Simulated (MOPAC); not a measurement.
# MNDO run of BH2O (SMILES B[O])

Aim: the vertical ionisation energy of BH2O at MNDO, from 2 runs. 

The results are computed with MOPAC 23.2.5.

13 further runs of the same task are left out: 13 set aside as unsound or not needed.

## (1) Starting point

The species is BH2O (4 atoms), meant as a doublet with charge 0. SMILES: `B[O]`. The shape was relaxed beforehand at MNDO.

Bond lengths: B1–O2 1.273 Å, B1–H3 1.178 Å, B1–H4 1.178 Å. Angles: O2–B1–H3 121.7°, O2–B1–H4 121.7°, H3–B1–H4 116.6°.

## (2) Vibrational wavenumbers at MNDO

The input, bh2o.mop:

```
THERMO(200,600,200) FORCE UHF MNDO AUX(PRECISION=9) THREADS=1
job BH2O

B      0.007980 1    -0.015664 1    -0.007106 1
O      1.028537 1    -0.342131 1     0.679655 1
H     -1.031253 1    -0.552613 1     0.135483 1
H      0.054784 1     0.838499 1    -0.817575 1
```

Command:

```bash
$ mopac bh2o.mop
```

bh2o.out:

```text
MOPAC v23.2.5
MNDO CALCULATION RESULTS
[...]
           Empirical Formula: H2 O B  =     4 atoms
      MOLECULAR POINT GROUP   :   C2v
[...]
 DIPOLE           X         Y         Z       TOTAL
 POINT-CHG.    -0.488    -0.000     0.000     0.488
 HYBRID        -0.230     0.000    -0.000     0.230
 SUM           -0.718    -0.000    -0.000     0.718
          GRADIENT NORM =   0.05812
[...]
          ZERO POINT ENERGY      14.618 KCAL/MOL
[...]
 FREQUENCY           780.08         B 1 -- H 3         +40.6% ( 90.3%)     13.4%
[...]
 FREQUENCY          1059.70         B 1 -- H 4         +44.8% ( 63.4%)      0.0%
[...]
 FREQUENCY          1167.19         B 1 -- H 3         +46.6% ( 61.6%)      1.4%
[...]
 FREQUENCY          1575.48         B 1 -- O 2         +59.6% ( 99.2%)    100.0%
[...]
 FREQUENCY          2805.09         B 1 -- H 3         +49.7% ( 70.1%)     96.4%
[...]
 FREQUENCY          2837.72         B 1 -- H 4         +49.4% ( 71.8%)     98.1%
[...]
   TEMP. (K)   PARTITION FUNCTION   H.O.F.    ENTHALPY  HEAT CAPACITY ENTROPY
                                   KCAL/MOL   CAL/MOLE    CAL/K/MOL  CAL/K/MOL
 298.00  VIB.     0.1034D+01                    85.3248     1.2843     0.3529
         ROT.     0.8147D+03                   888.2803     2.9808    16.3006
         INT.     0.8424D+03                   973.6051     4.2651    16.6535
         TRA.     0.1496D+27                  1480.4672     4.9680    36.0079
         TOT.                      -32.353    2454.0723     9.2331    52.6613
 200.00  VIB.     0.1004D+01                    10.4699     0.3216     0.0611
         ROT.     0.4479D+03                   596.1613     2.9808    15.1119
[...]
           FORCE CONSTANT IN CARTESIAN COORDINATES (Millidynes/A)
    ATOM   CHEMICAL       X               Y               Z
   NUMBER   SYMBOL  FORCE CONSTANT  FORCE CONSTANT  FORCE CONSTANT
      1       B       10.649851        6.019186        2.046219
      2       O       10.382181        0.443351        0.221429
      3       H        1.683875        3.247295        0.234931
      4       H        1.683835        3.247335        0.234931
[...]
 * JOB ENDED NORMALLY *
[...]
```

Wall time 0.04 s (1 thread of Arm Neoverse V1, shared host).

## (3) The singlet cation: a single-point energy at MNDO

The input, job.mop:

```
CHARGE=1 1SCF DISP MNDO AUX(PRECISION=6) THREADS=1
BH2O, MNDO

B 0.007980 1 -0.015664 1 -0.007106 1
O 1.028537 1 -0.342131 1 0.679655 1
H -1.031253 1 -0.552613 1 0.135483 1
H 0.054784 1 0.838499 1 -0.817575 1
```

Command:

```bash
$ mopac job.mop
```

job.out:

```text
MOPAC v23.2.5
MNDO CALCULATION RESULTS
[...]
           Empirical Formula: H2 O B  =     4 atoms
      MOLECULAR POINT GROUP   :   C2v
[...]
     SCF FIELD WAS ACHIEVED
[...]
                              SUM =        240.90988 KCAL/MOL = FINAL HEAT OF FORMATION
          TOTAL ENERGY            =       -408.53611 EV
          ELECTRONIC ENERGY       =       -709.24150 EV
          CORE-CORE REPULSION     =        300.70539 EV
          COSMO AREA              =         63.16 SQUARE ANGSTROMS
          COSMO VOLUME            =         45.24 CUBIC ANGSTROMS
          IONIZATION POTENTIAL    =         22.841824 EV
          HOMO LUMO ENERGIES (EV) =        -22.842-11.301
          NO. OF FILLED LEVELS    =          5
          MOLECULAR WEIGHT        =         28.8252         POINT GROUP:  C2v
[...]
                             CARTESIAN COORDINATES
   1    B        0.007980000    -0.015664000    -0.007106000
   2    O        1.028537000    -0.342131000     0.679655000
   3    H       -1.031253000    -0.552613000     0.135483000
   4    H        0.054784000     0.838499000    -0.817575000
           Empirical Formula: H2 O B  =     4 atoms
      MOLECULAR POINT GROUP   :   C2v
[...]
              NET ATOMIC CHARGES AND DIPOLE CONTRIBUTIONS
  ATOM NO.   TYPE          CHARGE      No. of ELECS.   s-Pop       p-Pop
    1          B          -0.017621        3.0176     1.25368     1.76394
    2          O           0.296217        5.7038     1.86364     3.84015
    3          H           0.360728        0.6393     0.63927
    4          H           0.360675        0.6393     0.63932
 DIPOLE           X         Y         Z       TOTAL
 POINT-CHG.    -2.822     0.902    -1.899     3.519
 HYBRID        -0.006     0.002    -0.004     0.007
 SUM           -2.827     0.904    -1.902     3.526
[...]
 * JOB ENDED NORMALLY *
[...]
```

Wall time 0.02 s (1 thread of Arm Neoverse V1, shared host).

## (4) Results

At MNDO:

```
                                          quantity           value
                    run 2, MNDO: heat of formation  -32.4 kcal/mol
           run 2, MNDO: lowest harmonic wavenumber        780 cm⁻¹
          run 2, MNDO: highest harmonic wavenumber       2838 cm⁻¹
                    run 2, MNDO: zero-point energy     61.2 kJ/mol
                      singlet cation: total energy    -15.01343 Eh
                       singlet cation: HOMO energy       -22.84 eV
                       singlet cation: LUMO energy       -11.30 eV
                     singlet cation: HOMO–LUMO gap        11.54 eV
                 singlet cation: heat of formation  240.9 kcal/mol
vertical ionisation energy (to the singlet cation)       11.850 eV
```

**Reading.** The vertical ionisation energy comes to 11.85 eV (273 kcal/mol). Only the singlet of the ionised species was computed; a triplet could lie lower. All 6 modes (run 2, MNDO) are real, so the shape is a minimum at this level.
